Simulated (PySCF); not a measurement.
A mixed set of molecules.

All values: CAM-B3LYP/def2-SVPD (PySCF) at GFN2-xTB geometries, gas phase, one conformer each. Core orbitals are frozen in the response; Δα² is half the sum of the squared differences of the principal polarisabilities.

Question: Rank by HOMO energy, highest first.
A. `N#CCOC(F)(F)F`
B. `CC(C)=S`
C. `Clc1ccsc1`
D. `C=C1C=CC(=O)C(F)=C1`
E. `Clc1cccs1`
F. `Cc1nnc(F)cc1F`

Answer: B (-7.65 eV), E (-8.09 eV), C (-8.27 eV), D (-8.60 eV), F (-8.76 eV), A (-11.74 eV).

Question: Rank by mean static polarisability, lowest first.
A. `N#CCOC(F)(F)F`
B. `Cc1nnc(F)cc1F`
C. `CC(C)=S`
D. `Clc1cccs1`
E. `C=C1C=CC(=O)C(F)=C1`
F. `S1CCS[SiH]1OC=O`

Answer: A (6.82 Å³), C (8.83 Å³), B (10.48 Å³), D (11.19 Å³), E (13.73 Å³), F (15.06 Å³).

Question: Rank by polarisability anisotropy Δα, lowest first.
A. 2-chlorothiophene, `c1cc(Cl)sc1`
B. `CC(C)=S` (thioacetone)
C. `[O:1]=[CH:2][O:3][SiH:4]1[S:5][CH2:6][CH2:7][S:8]1` with O1–C2–O3–Si4 2°, C2–O3–Si4–S5 99°, O3–Si4–S5–C6 115°, Si4–S5–C6–C7 31°, S5–C6–C7–S8 -59°, C6–C7–S8–Si4 51°
D. `[N:1]#[C:2][CH2:3][O:4][C:5]([F:6])([F:7])[F:8]` with C2–C3–O4–C5 -71°
E. `C=C1C=CC(=O)C(F)=C1`
F. 3-chlorothiophene (`s1ccc(c1)Cl`)

Answer: D (2.22 Å³), B (3.92 Å³), C (4.73 Å³), A (6.11 Å³), F (6.52 Å³), E (13.70 Å³).

All values together:

```
             SMILES     formula  μ (D)  HOMO (eV)  LUMO (eV)  α (Å³)  Δα (Å³)  electrons  α per electron (Å³)
    O=CO[SiH]1SCCS1  C3H6O2S2Si   2.93      -8.57       0.25   15.06     4.73         86                0.175
            CC(C)=S       C3H6S   2.99      -7.65      -0.82    8.83     3.92         40                0.221
      N#CCOC(F)(F)F    C3H2F3NO   3.53     -11.74       0.40    6.82     2.22         62                0.110
      Cc1nnc(F)cc1F    C5H4F2N2   3.34      -8.76      -0.76   10.48     6.21         66                0.159
          Clc1cccs1     C4H3ClS   1.70      -8.09       0.24   11.19     6.11         60                0.186
          Clc1ccsc1     C4H3ClS   1.34      -8.27       0.29   11.19     6.52         60                0.186
C=C1C=CC(=O)C(F)=C1      C7H5FO   5.79      -8.60      -1.99   13.73    13.70         64                0.215
```

Conformers: `[O:1]=[CH:2][O:3][SiH:4]1[S:5][CH2:6][CH2:7][S:8]1` with O1–C2–O3–Si4 2°, C2–O3–Si4–S5 99°, O3–Si4–S5–C6 115°, Si4–S5–C6–C7 31°, S5–C6–C7–S8 -59°, C6–C7–S8–Si4 51°; `[N:1]#[C:2][CH2:3][O:4][C:5]([F:6])([F:7])[F:8]` with C2–C3–O4–C5 -71°.

How closely does the mean polarisability follow the number of electrons in this set?

The correlation coefficient is 0.66; α per electron runs from 0.110 to 0.221 Å³.

Run times: 7 timed runs behind this (TDDFT CAM-B3LYP/def2-SVPD; inputs of 9 to 14 atoms) took 10 s to 1.8 min of wall time each (median 36 s), on one thread (processor not recorded).
